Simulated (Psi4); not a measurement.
# CH4BCl (SMILES CBCl): levels of theory compared

Aim: a comparison of 4 runs (HF-3c/MINIX, B3LYP/6-31G*, LCCD/cc-pV(D+d)Z, MP3/6-311G*) of CH4BCl. 

Program for the calculation: Psi4 1.11.

## 1. The system as given

CH4BCl: 7 atoms, total charge 0, spin state singlet. As SMILES, `CBCl`. The coordinates come from a PBE0-D4/def2-TZVP relaxation.

Bond lengths: C1–B2 1.548 Å, B2–Cl3 1.750 Å, C1–H4 1.090 Å, C1–H5 1.097 Å, C1–H6 1.097 Å, B2–H7 1.194 Å. Angles: C1–B2–Cl3 121.7°, C1–B2–H7 122.7°, Cl3–B2–H7 115.6°, B2–C1–H4 114.9°, B2–C1–H5 109.5°, B2–C1–H6 108.9°, H4–C1–H5 109.3°, H4–C1–H6 109.0°, H5–C1–H6 104.9°.

## 2. Energy and one-electron properties at HF-3c/MINIX (density fitting, IEF-PCM n-heptane) (run 1)

File ch4bcl.inp:

```
memory 1600 mb

molecule {
  0 1
  C     -1.16879561     0.61094846    -0.23961727
  B      1.46945103    -0.59318503     0.14777658
  Cl     1.84323886    -3.50903244     1.66371488
  H     -2.74766179    -0.51778496     0.44937687
  H     -1.45036480     1.02385361    -2.25066381
  H     -1.20488938     2.46212417     0.69447435
  H      3.37467291     0.39457481    -0.55123311
  units au
  symmetry c1
}

set pcm true

pcm = {
  Units = Angstrom
  Medium {
    SolverType = IEFPCM
    Solvent = C7H16
  }
  Cavity {
    Type = GePol
    RadiiSet = UFF
    Scaling = False
    Area = 0.5
    Mode = Implicit
  }
}

E, wfn = energy('hf-3c', return_wfn=True)
oeprop(wfn, 'LOWDIN_CHARGES', 'MAYER_INDICES', title='HF-3C')
print_variables()
```

Launch:

```sh
$ psi4 -n 1 ch4bcl.inp ch4bcl.out
```

ch4bcl.out:

```text
[...]
  Running in c1 symmetry.
[...]
  Nuclear repulsion =   83.586605289156353
[...]
  Multiplicity = 1
[...]
  Nalpha       = 16
  Nbeta        = 16
[...]
    Number of basis functions: 28
[...]
   @DF-RHF iter   1:  -521.78313843498313   -1.61590e+00   5.80357e-03 DIIS/ADIIS
[...]
   @DF-RHF iter   8:  -521.80579851350024   -2.18654e-09   1.38765e-07 DIIS
[...]
    Orbital Energies [Eh]
    ---------------------
    Doubly Occupied:
       1A   -104.066883     2A    -11.138200     3A    -10.495846
       4A     -7.929638     5A     -7.926478     6A     -7.925709
       7A     -7.642183     8A     -1.106815     9A     -0.964963
      10A     -0.680256    11A     -0.597174    12A     -0.566668
      13A     -0.535862    14A     -0.498137    15A     -0.470921
      16A     -0.427132
[...]
  @DF-RHF Final Energy:  -521.80579851350024
   => Energetics <=
    Nuclear Repulsion Energy =             83.5866052891563527
    One-Electron Energy =                -884.8078307829177902
    Two-Electron Energy =                 279.4300252658893555
    PCM Polarization Energy =              -0.0010196903282115
    Total Energy =                       -521.8057985135003491
[...]
 Multipole Moments:
 ------------------------------------------------------------------------------------
     Multipole            Electronic (a.u.)      Nuclear  (a.u.)        Total (a.u.)
 ------------------------------------------------------------------------------------
 L = 1.  Multiply by 2.5417464519 to convert [e a0] to [Debye]
 Dipole X            :          3.3816412           -3.6769327           -0.2952915
 Dipole Y            :         -4.9613349            5.5696804            0.6083454
 Dipole Z            :          2.3020026           -2.5899779           -0.2879753
 Magnitude           :                                                    0.7349905
[...]
```

The script printed:

```text
S matrix is not positive-definite!
Consider changing the average area of the cavity finite elements.
Normally an error, this has been commuted to a warning via patch.
Please report this issue:

S matrix is not positive-definite!
Consider changing the average area of the cavity finite elements.
Normally an error, this has been commuted to a warning via patch.
Please report this issue:
```

Run time: 4.2 s. Hardware: 1 thread of AMD EPYC 7B13 (Zen 3), shared host; peak memory 0.2 GiB.

Atomic charges (e):

| atom | Löwdin |
| --- | --- |
| C1 | -0.344 |
| B2 | +0.115 |
| Cl3 | -0.114 |
| H4 | +0.098 |
| H5 | +0.113 |
| H6 | +0.114 |
| H7 | +0.017 |

## 3. Energy and gradient at B3LYP/6-31G(d) (Cartesian functions) (run 2)

File ch4bcl.xyz:

```xyz
7
CH4BCl
C     -0.618500     0.323300    -0.126800
B      0.777600    -0.313900     0.078200
Cl     0.975400    -1.856900     0.880400
H     -1.454000    -0.274000     0.237800
H     -0.767500     0.541800    -1.191000
H     -0.637600     1.302900     0.367500
H      1.785800     0.208800    -0.291700
```

File run_ase.py:

```python
import numpy as np
from ase.calculators.psi4 import Psi4
from ase.io import read

atoms = read('ch4bcl.xyz')
calc = Psi4(atoms=atoms, method='b3lyp', basis='6-31G*', memory='1600MB', num_threads=1, charge=0, multiplicity=1, label='ch4bcl', reference='rks')
calc.psi4.set_options({'puream': False, 'e_convergence': 1e-09, 'd_convergence': 1e-08, 'scf_type': 'pk', 'dft_radial_points': 99, 'dft_spherical_points': 590})
atoms.calc = calc

forces = atoms.get_forces()
print(f'energy: {atoms.get_potential_energy():.6f} eV')
print('forces / eV A^-1')
print(np.round(forces, 5))
```

Launch:

```sh
$ python run_ase.py
```

ch4bcl.dat:

```text
[...]
  Running in c1 symmetry.
[...]
  Nuclear repulsion =   83.586605246214631
[...]
  Multiplicity = 1
[...]
  Nalpha       = 16
  Nbeta        = 16
[...]
    Number of basis functions: 57
[...]
   @RKS iter   1:  -525.41048635369077   -2.49873e-01   1.06879e-02 DIIS/ADIIS
[...]
   @RKS iter  11:  -525.60363351141939    5.68434e-13   1.72388e-09 DIIS
[...]
    Orbital Energies [Eh]
    ---------------------
    Doubly Occupied:
       1A   -101.541543     2A    -10.172236     3A     -9.460253
       4A     -7.220973     5A     -7.217163     6A     -7.214351
       7A     -6.802357     8A     -0.837719     9A     -0.711102
      10A     -0.494263    11A     -0.435026    12A     -0.414009
      13A     -0.379981    14A     -0.363389    15A     -0.342096
      16A     -0.295574
[...]
  @RKS Final Energy:  -525.60363351141939
   => Energetics <=
    Nuclear Repulsion Energy =             83.5866052462146314
    One-Electron Energy =                -888.0078837997184564
    Two-Electron Energy =                 310.4656681421388384
    DFT Exchange-Correlation Energy =     -31.6480231000543526
    Empirical Dispersion Energy =           0.0000000000000000
    VV10 Nonlocal Energy =                  0.0000000000000000
    Total Energy =                       -525.6036335114193889
[...]
 Multipole Moments:
 ------------------------------------------------------------------------------------
     Multipole            Electronic (a.u.)      Nuclear  (a.u.)        Total (a.u.)
 ------------------------------------------------------------------------------------
 L = 1.  Multiply by 2.5417464519 to convert [e a0] to [Debye]
 Dipole X            :          3.3855947           -3.6769327           -0.2913380
 Dipole Y            :         -5.1020606            5.5696804            0.4676198
 Dipole Z            :          2.3737721           -2.5899779           -0.2162058
 Magnitude           :                                                    0.5918539
[...]
  -Total Gradient:
     Atom            X                  Y                   Z
    ------   -----------------  -----------------  -----------------
       1        0.001580171578    -0.001753525115     0.000625250534
       2       -0.003817321517    -0.004753215339     0.002957680591
       3       -0.001586430086     0.007862174071    -0.004028964199
       4        0.002110680271     0.000839347816    -0.000565676707
       5        0.000771734137    -0.000314428028     0.002135787627
       6        0.000523660937    -0.001875146347    -0.001072357324
       7        0.000421630293     0.000000564865    -0.000055333904
[...]
```

Standard output:

```text
energy: -14302.403367 eV
forces / eV A^-1
[[-8.1260e-02  9.0170e-02 -3.2150e-02]
 [ 1.9629e-01  2.4442e-01 -1.5209e-01]
 [ 8.1580e-02 -4.0429e-01  2.0718e-01]
 [-1.0854e-01 -4.3160e-02  2.9090e-02]
 [-3.9680e-02  1.6170e-02 -1.0983e-01]
 [-2.6930e-02  9.6420e-02  5.5140e-02]
 [-2.1680e-02 -3.0000e-05  2.8500e-03]]
```

Wall time 12 s (1 thread of AMD EPYC 7B13 (Zen 3), shared host); peak memory 0.82 GiB.

## 4. The energy at LCCD/cc-pV(D+d)Z (Cholesky decomposition, density fitting for correlation) (run 3)

File calc.in:

```
memory 1600 mb

molecule mol {
  0 1
  C
  B 1 r2
  Cl 2 r3 1 a3
  H 1 r4 2 a4 3 d4
  H 1 r5 4 a5 2 d5
  H 1 r6 4 a6 5 d6
  H 2 r7 1 a7 4 d7

  r2 = 1.548271
  r3 = 1.750285
  a3 = 121.6954
  r4 = 1.089844
  a4 = 114.92448
  d4 = -1.71145
  r5 = 1.09657
  a5 = 109.2509
  d5 = 123.45411
  r6 = 1.097412
  a6 = 108.97735
  d6 = 114.0697
  r7 = 1.194365
  a7 = 122.68678
  d7 = 178.54658
  symmetry c1
}

set basis cc-pV(D+d)Z
set reference rhf
set scf_type cd
set freeze_core true
set cc_type df

energy_value, wavefunction = energy('lccd', return_wfn=True)
```

Launch:

```sh
$ psi4 -i calc.in -o calc.out -n 1
```

calc.out:

```text
[...]
  Running in c1 symmetry.
[...]
  Nuclear repulsion =   83.586619219281815
[...]
  Multiplicity = 1
[...]
  Nalpha       = 16
  Nbeta        = 16
[...]
    Number of basis functions: 71
[...]
   @RHF iter   1:  -524.36598679758777   -5.34645e-01   4.52073e-03 DIIS/ADIIS
[...]
   @RHF iter  11:  -524.43355755378695   -9.89075e-12   5.48672e-09 DIIS
[...]
    Orbital Energies [Eh]
    ---------------------
    Doubly Occupied:
       1A   -104.822391     2A    -11.217049     3A    -10.551142
       4A     -8.018237     5A     -8.016223     6A     -8.015549
       7A     -7.658917     8A     -1.107524     9A     -0.963459
      10A     -0.673649    11A     -0.592405    12A     -0.560782
      13A     -0.530445    14A     -0.502657    15A     -0.472438
      16A     -0.429080
[...]
  @RHF Final Energy:  -524.43355755378695
   => Energetics <=
    Nuclear Repulsion Energy =             83.5866192192818147
    One-Electron Energy =                -887.7764600846026042
    Two-Electron Energy =                 279.7562833115338776
    Total Energy =                       -524.4335575537868408
[...]
 Multipole Moments:
 ------------------------------------------------------------------------------------
     Multipole            Electronic (a.u.)      Nuclear  (a.u.)        Total (a.u.)
 ------------------------------------------------------------------------------------
 L = 1.  Multiply by 2.5417464519 to convert [e a0] to [Debye]
 Dipole X            :          0.0158839           -0.0184923           -0.0026084
 Dipole Y            :         -3.5853552            3.9796833            0.3943281
 Dipole Z            :          5.4796990           -5.9507078           -0.4710087
 Magnitude           :                                                    0.6142888
[...]
	DF-MP2 Total Energy (a.u.)         :  -524.80098995234493
[...]
```

Run time: 6.3 s. Hardware: 1 thread of AMD EPYC 7B13 (Zen 3), shared host; peak memory 0.3 GiB.

## 5. A single-point energy at MP3/6-311G(d) (fitted SCF) (run 4)

File calc.dat:

```
memory 1600 MB

molecule geom {
  0 1
  C
  B 1 1.548271
  Cl 2 1.750285 1 121.6954
  H 1 1.089844 2 114.92448 3 -1.71145
  H 1 1.09657 4 109.2509 2 123.45411
  H 1 1.097412 4 108.97735 5 114.0697
  H 2 1.194365 1 122.68678 4 178.54658
}

set scf_type df
set freeze_core true
set mp_type conv
set diis false
set screening density
set maxiter 50

e, wfn = energy('mp3/6-311G*', return_wfn=True)
```

Launch:

```sh
$ psi4 calc.dat calc.out -n 1
```

calc.out:

```text
[...]
  Running in c1 symmetry.
[...]
  Nuclear repulsion =   83.586619219281815
[...]
  Multiplicity = 1
[...]
  Nalpha       = 16
  Nbeta        = 16
[...]
    Number of basis functions: 74
[...]
   @DF-RHF iter   1:  -524.36331085593474   -5.23707e-01   4.83839e-03 ADIIS
[...]
   @DF-RHF iter  18:  -524.44028935477979   -5.68434e-13   5.97219e-09
[...]
    Orbital Energies [Eh]
    ---------------------
    Doubly Occupied:
       1A   -104.829331     2A    -11.213198     3A    -10.557889
       4A     -8.025739     5A     -8.023929     6A     -8.023381
       7A     -7.658828     8A     -1.112473     9A     -0.966633
      10A     -0.677627    11A     -0.597603    12A     -0.565981
      13A     -0.535408    14A     -0.507803    15A     -0.476700
      16A     -0.433853
[...]
  @DF-RHF Final Energy:  -524.44028935477979
   => Energetics <=
    Nuclear Repulsion Energy =             83.5866192192818147
    One-Electron Energy =                -887.6410637434074715
    Two-Electron Energy =                 279.6141551693458496
    Total Energy =                       -524.4402893547797930
[...]
 Multipole Moments:
 ------------------------------------------------------------------------------------
     Multipole            Electronic (a.u.)      Nuclear  (a.u.)        Total (a.u.)
 ------------------------------------------------------------------------------------
 L = 1.  Multiply by 2.5417464519 to convert [e a0] to [Debye]
 Dipole X            :          0.0162448           -0.0184923           -0.0022475
 Dipole Y            :         -3.5156391            3.9796833            0.4640442
 Dipole Z            :          5.4488156           -5.9507078           -0.5018921
 Magnitude           :                                                    0.6835479
[...]
	SCS-MP2 Total Energy (a.u.)        :  -524.79480896027655
	SOS-MP2 Total Energy (a.u.)        :  -524.79340654554426
[...]
	SOS-PI-MP2 Total Energy (a.u.)     :  -524.82056940637221
[...]
	MP2 Total Energy (a.u.)            :  -524.79761378974115
[...]
	SCS-MP3 Total Energy (a.u.)        :  -524.80284642185097
[...]
	MP3 Total Energy (a.u.)            :  -524.82976363603859
[...]
```

Run time: 6 s. Hardware: 1 thread of AMD EPYC 7B13 (Zen 3), shared host; peak memory 0.38 GiB.

## 6. All runs side by side

| run | level | task | radii | integrals | energy (Eh) | HOMO energy (eV) | LUMO energy (eV) | HOMO–LUMO gap (eV) | wall time |
| --- | --- | --- | --- | --- | --- | --- | --- | --- | --- |
| 1 | HF-3c/MINIX (density fitting, IEF-PCM n-heptane) | properties | UFF | df | -521.805799 | -11.62 | 3.61 | 15.24 | 4.2 s |
| 2 | B3LYP/6-31G* (Cartesian functions) | gradient | – | pk | -525.603634 | -8.04 | -1.12 | 6.92 | 12 s |
| 3 | LCCD/cc-pV(D+d)Z (Cholesky decomposition, density fitting for correlation) | energy | – | cd | -524.852411 | -11.68 | 2.70 | 14.37 | 6.3 s |
| 4 | MP3/6-311G* (fitted SCF) | energy | – | df | -524.829764 | -11.81 | 2.58 | 14.39 | 6 s |

## 7. Summary of results

```
                                          quantity          value
                               run 4: total energy  -524.82976 Eh
        run 4: HOMO energy (Hartree–Fock orbitals)      -11.81 eV
        run 4: LUMO energy (Hartree–Fock orbitals)        2.58 eV
      run 4: HOMO–LUMO gap (Hartree–Fock orbitals)       14.39 eV
run 4: correlation energy (7 core orbitals frozen)     -389.5 mEh
```

What this shows: Totals of different functionals can't be ranked against each other. In run 1 the basis is minimal, so dipoles, gaps and forces are rough. All runs together took 29 s, the longest 12 s.
